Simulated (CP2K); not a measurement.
# [HO2]− (SMILES [O-]O) at HF/STO-3G

What is the energy change on altering one bond length of [HO2]− at HF/STO-3G? 

Program for the calculation: CP2K 2026.2.

2 further runs of the same task are left out: 1 that didn't finish, 1 set aside as unsound or not needed.

## Step 1: The system as given

[HO2]−: 3 atoms, total charge -1, spin state singlet. SMILES: `[O-]O`. The shape is that of a PBE0-D4/def2-TZVPD optimisation.

Bond lengths: O1–O2 1.479 Å, O2–H3 0.961 Å. Angles: O1–O2–H3 100.1°.

## Step 2: The energy at HF/STO-3G

Contents of job.inp:

```
&GLOBAL
   PROJECT job
   RUN_TYPE ENERGY
   PRINT_LEVEL MEDIUM
&END

&FORCE_EVAL
   METHOD QS
   &DFT
      BASIS_SET_FILE_NAME ./sto_3g.basis
      POTENTIAL_FILE_NAME POTENTIAL
      CHARGE -1
      &QS
         METHOD GAPW
         EPS_DEFAULT 1.0E-10
      &END
      &MGRID
         CUTOFF 280
         REL_CUTOFF 50
         NGRIDS 4
      &END
      &POISSON
         PERIODIC NONE
         POISSON_SOLVER WAVELET
      &END
      &SCF
         SCF_GUESS ATOMIC
         EPS_SCF 1.0E-07
         MAX_SCF 80
         ADDED_MOS 10
         &DIAGONALIZATION
            ALGORITHM STANDARD
         &END
         &MIXING
            METHOD DIRECT_P_MIXING
            ALPHA 0.4
         &END
      &END
      &XC
         &XC_FUNCTIONAL NONE
         &END
         &HF
            FRACTION 1
            &SCREENING
               EPS_SCHWARZ 1.0E-10
            &END
            &MEMORY
               MAX_MEMORY 1050
            &END
         &END
      &END
      &PRINT
         &MOMENTS
            PERIODIC F
            REFERENCE COM
            MAX_MOMENT 1
         &END
         &MO ON
            ENERGIES T
            OCCUPATION_NUMBERS T
            NDIGITS 6
            &EACH
               QS_SCF 0
            &END
            ADD_LAST NUMERIC
         &END
         &LOWDIN ON
         &END
         &HIRSHFELD OFF
         &END
      &END
   &END
   &SUBSYS
      &CELL
         ABC 11.6 11.6 11.6
         PERIODIC NONE
      &END
      &COORD
         O      5.321105     6.602655     5.678760
         O      5.436605     5.131185     5.578840
         H      6.278895     4.997345     6.021160
      &END
      &KIND O
         BASIS_SET STO-3G
         POTENTIAL ALL
         LEBEDEV_GRID 194
         RADIAL_GRID 100
      &END
      &KIND H
         BASIS_SET STO-3G
         POTENTIAL ALL
         LEBEDEV_GRID 194
         RADIAL_GRID 100
      &END
   &END
&END
```

The run is started by

```bash
OMP_NUM_THREADS=1 cp2k.psmp -i job.inp > job.out 2>&1
```

Log:

```text
CP2K| version string:                                       CP2K version 2026.2
 CP2K| Input file name                                                   job.inp

 GLOBAL| Basis set file name                                      ./sto_3g.basis
 GLOBAL| Potential file name                                           POTENTIAL
 GLOBAL| Coordinate file name                                      __STD_INPUT__
 GLOBAL| Method name                                                        CP2K
 GLOBAL| Project name                                                        job
 GLOBAL| Run type                                                         ENERGY
 GLOBAL| FFT library                                                       FFTW3
 GLOBAL| Diagonalization library                                       ScaLAPACK
 GLOBAL| Global print level                                               MEDIUM
 GLOBAL| Total number of message passing processes                             1
 GLOBAL| Number of threads for this process                                    1
 GLOBAL| CPU model name                                                  UNKNOWN

 CELL| Volume [angstrom^3]:                                          1560.896000
 CELL| Vector a [angstrom]:      11.600     0.000     0.000   |a| =    11.600000
 CELL| Vector b [angstrom]:       0.000    11.600     0.000   |b| =    11.600000
 CELL| Vector c [angstrom]:       0.000     0.000    11.600   |c| =    11.600000
 CELL| Angle (b,c), alpha [degree]:                                    90.000000
 CELL| Angle (a,c), beta  [degree]:                                    90.000000
 CELL| Angle (a,b), gamma [degree]:                                    90.000000
 CELL| Numerically orthorhombic:                                             YES
 CELL| Periodicity                                                          NONE

 GENERATE|  Preliminary Number of Bonds generated:                             0
 GENERATE|  Achieved consistency in connectivity generation.

 *** WARNING in qs_environment.F:2210 :: More added MOs requested than     ***
 *** available. The full set of unoccupied MOs will be used. Use           ***
 *** 'ADDED_MOS -1' to always use all available MOs and to get rid of this ***
 *** warning.                                                              ***

 DFT| Spin restricted Kohn-Sham (RKS) calculation                            RKS
 DFT| Multiplicity                                                             1
 DFT| Number of spin states                                                    1
 DFT| Charge                                                                  -1
 DFT| Self-interaction correction (SIC)                                       NO
 DFT| Cutoffs: density                                              1.000000E-10
 DFT|          gradient                                             1.000000E-10
 DFT|          tau                                                  1.000000E-10
 DFT|          cutoff_smoothing_range                               0.000000E+00
 DFT| XC density smoothing                                                  NONE
 DFT| XC derivatives                                                          PW

 FUNCTIONAL| NO EXCHANGE-CORRELATION FUNCTIONAL USED.

 QS| Method:                                                                GAPW
 QS| Density plane wave grid type                        NON-SPHERICAL FULLSPACE
 QS| Number of grid levels:                                                    4
 QS| Density cutoff [a.u.]:                                                140.0
 QS| Multi grid cutoff [a.u.]: 1) grid level                               140.0
 QS|                           2) grid level                                46.7
 QS|                           3) grid level                                15.6
 QS|                           4) grid level                                 5.2
 QS| Grid level progression factor:                                          3.0
 QS| Relative density cutoff [a.u.]:                                        25.0
 QS| Interaction thresholds: eps_pgf_orb:                                1.0E-05
 QS|                         eps_filter_matrix:                          0.0E+00
 QS|                         eps_core_charge:                            1.0E-12
 QS|                         eps_rho_gspace:                             1.0E-10
 QS|                         eps_rho_rspace:                             1.0E-10
 QS|                         eps_gvg_rspace:                             1.0E-05
 QS|                         eps_ppl:                                    1.0E-02
 QS|                         eps_ppnl:                                   1.0E-07
 QS| GAPW|      One center basis from orbital basis primitives
 QS| GAPW|                   eps_fit:                                    1.0E-04
 QS| GAPW|                   eps_iso:                                    1.0E-12
 QS| GAPW|                   eps_svd:                                    1.0E-08
 QS| GAPW|                   eps_cpc:                                    1.0E-10
 QS| GAPW|   atom-r-grid: quadrature:                                     GC_LOG
 QS| GAPW|      atom-s-grid:  max l :                                          2
 QS| GAPW|      max_l_rho0 :                                                   2
 QS| GAPW|      At least one kind is NOT PAW, i.e. it has only soft AO
 QS| GAPW|      The NOT PAW atoms are treated fully GPW

 ATOMIC KIND INFORMATION

  1. Atomic kind: O                                     Number of atoms:       2

     Orbital Basis Set                                                    STO-3G

[... 134 lines left out ...]
  Step     Update method      Time    Convergence         Total energy    Change
  ------------------------------------------------------------------------------

     1 P_Mix/Diag. 0.40E+00    0.8     0.78524084      -152.3990291640 -1.52E+02
     2 P_Mix/Diag. 0.40E+00    0.5     0.51931257      -150.5105534893  1.89E+00
     3 P_Mix/Diag. 0.40E+00    0.5     0.39940837      -149.4336325098  1.08E+00
     4 P_Mix/Diag. 0.40E+00    0.5     0.28640964      -148.8130253114  6.21E-01
     5 P_Mix/Diag. 0.40E+00    0.5     0.19933600      -148.4516924584  3.61E-01
     6 P_Mix/Diag. 0.40E+00    0.5     0.13682654      -148.2396292845  2.12E-01
     7 P_Mix/Diag. 0.40E+00    0.5     0.09335189      -148.1144498141  1.25E-01
     8 DIIS/Diag.  0.14E-01    0.5     0.08085650      -148.0402550560  7.42E-02
     9 DIIS/Diag.  0.59E-03    0.5     0.00069061      -147.9309339083  1.09E-01
    10 DIIS/Diag.  0.61E-03    0.5     0.00173109      -147.9309340008 -9.25E-08
    11 DIIS/Diag.  0.27E-02    0.5     0.00134105      -147.9309326952  1.31E-06
    12 DIIS/Diag.  0.10E-03    0.5     0.00008021      -147.9309342087 -1.51E-06
    13 DIIS/Diag.  0.66E-04    0.5     0.00010554      -147.9309342192 -1.05E-08
    14 DIIS/Diag.  0.21E-04    0.5     0.00004833      -147.9309342236 -4.36E-09
    15 DIIS/Diag.  0.42E-05    0.5     0.00000483      -147.9309342241 -5.58E-10
    16 DIIS/Diag.  0.52E-06    0.5     0.00000068      -147.9309342241 -2.04E-11
    17 DIIS/Diag.  0.16E-06    0.5     0.00000010      -147.9309342241 -4.83E-13
    18 DIIS/Diag.  0.11E-06    0.5     0.00000004      -147.9309342241  5.68E-14

  *** SCF run converged in    18 steps ***

  Electronic density on regular grids:        -13.3172949378        4.6827050622
  Core density on regular grids:                1.0000000000      -16.0000000000
  Hard and soft densities (Lebedev):          -17.6807456002      -12.9979931845
  Total Rho_soft + Rho1_hard - Rho1_soft      -18.0000473535
  Total charge density (r-space):             -17.0000473535
  Total Rho_soft + Rho0_soft (g-space):        -1.0000473919

  Overlap energy of the core charge distribution:               0.00000005163154
  Self energy of the core charge distribution:               -147.23071441460647
  Core Hamiltonian energy:                                     -8.96531062773006
  Hartree energy:                                              38.20142481936416
  Exchange-correlation energy:                                  0.00000000000000
  Hartree-Fock Exchange energy:                               -17.62742714613367

  GAPW| Exc from hard and soft atomic rho1:                     0.00000000000000
  GAPW| local Eh = 1 center integrals:                        -12.30890690667196

  Total energy:                                              -147.93093422414645

 MO| EIGENVALUES AND OCCUPATION NUMBERS
 MO|
 MO|  Index      Eigenvalue [a.u.]        Eigenvalue [eV]             Occupation
 MO|      1             -19.784729            -538.369858               2.000000
 MO|      2             -19.550445            -531.994663               2.000000
 MO|      3              -0.886550             -24.124244               2.000000
[... 7 lines of this table left out ...]
 MO|     11               1.041957              28.353081               0.000000
 MO| Sum:                                                              18.000000
 MO| E(Fermi):            0.183923 a.u.          5.004797 eV
 MO| Band gap:            0.807951 a.u.         21.985476 eV

 !-----------------------------------------------------------------------------!
                     Mulliken Population Analysis

 #  Atom  Element  Kind  Atomic population                           Net charge
       1     O        1          8.579451                             -0.579451
       2     O        1          8.437616                             -0.437616
       3     H        2          0.982933                              0.017067
 # Total charge                             18.000000                 -1.000000

 !-----------------------------------------------------------------------------!

 LOWDIN POPULATION ANALYSIS

 #  Atom  Element  Kind  Atomic population                           Net charge
       1     O        1          8.603458                             -0.603458
       2     O        1          8.382202                             -0.382202
       3     H        2          1.014340                             -0.014340
 # Total charge                             18.000000                 -1.000000

 ELECTRIC/MAGNETIC MOMENTS
  Reference Point [Bohr]             10.21650176     11.03669120     10.65953250
  Charges
    Electronic=    -18.00000000    Core=    17.00000000    Total=    -1.00000000
  Dipoles are based on the traditional operator.
  Dipole moment [Debye]
    X=  0.7349515E+00 Y= -0.9522911E+00 Z=  0.2936256E+00  Total=      1.2382358

 ENERGY| Total FORCE_EVAL ( QS ) energy [hartree]           -147.930934224146455

 MEMORY| Estimated peak process memory [MiB]                                 672

 -------------------------------------------------------------------------------
 ----                             MULTIGRID INFO                            ----
 -------------------------------------------------------------------------------
 count for grid        1:            487          cutoff [a.u.]          140.00
 count for grid        2:            138          cutoff [a.u.]           46.67
 count for grid        3:             31          cutoff [a.u.]           15.56
 count for grid        4:              4          cutoff [a.u.]            5.19
 total gridlevel count  :            660

 -------------------------------------------------------------------------------
 -                                                                             -
 -                                T I M I N G                                  -
 -                                                                             -
 -------------------------------------------------------------------------------
 SUBROUTINE                       CALLS  ASD         SELF TIME        TOTAL TIME
                                MAXIMUM       AVERAGE  MAXIMUM  AVERAGE  MAXIMUM
 CP2K                                 1  1.0    0.023    0.023    9.546    9.546
 qs_energies                          1  2.0    0.000    0.000    9.161    9.161
 scf_env_do_scf                       1  3.0    0.000    0.000    8.957    8.957
 scf_env_do_scf_inner_loop           18  4.0    0.001    0.001    8.957    8.957
 qs_ks_update_qs_env                 18  5.0    0.000    0.000    7.273    7.273
 rebuild_ks_matrix                   18  6.0    0.000    0.000    7.273    7.273
 qs_ks_build_kohn_sham_matrix        18  7.0    0.002    0.002    7.273    7.273
 fft_wrap_pw1pw2                    240  9.2    0.003    0.003    5.192    5.192
 fft_wrap_pw1pw2_140                129 10.0    0.058    0.058    4.890    4.890
 pw_poisson_solve                    18  8.0    0.145    0.145    4.610    4.610
 fft3d_s                            241 11.2    3.052    3.052    3.059    3.059
 ps_wavelet_solve                    18  9.0    2.286    2.286    2.308    2.308
 qs_rho_update_rho_low               19  5.0    0.000    0.000    1.793    1.793
 calculate_rho_elec                  19  6.0    0.095    0.095    1.791    1.791
 density_rs2pw                       19  7.0    0.001    0.001    1.665    1.665
 -------------------------------------------------------------------------------

 -------------------------------------------------------------------------------
```

Wall time 9.9 s (1 thread of Arm Neoverse V2, shared host); peak memory 0.71 GiB.

[end of part 1 of 2]
